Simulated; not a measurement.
Surface energy of the (11-20) face of hcp Cd at several levels of theory

No measured value is used here.

```
level (code)     value (J/m²)
---------------  ------------
LDA             0.88
PBE                …
PBEsol          0.77
```

**Question.** Complete the blanks.

**Answer.** 
- PBE, value (J/m²): 0.53

Computed faces are unreconstructed. Each level is taken at its own relaxed cell. The program's density-functional and Hartree–Fock values are scalar-relativistic unless marked +SOC, with PAW data made under PBE.
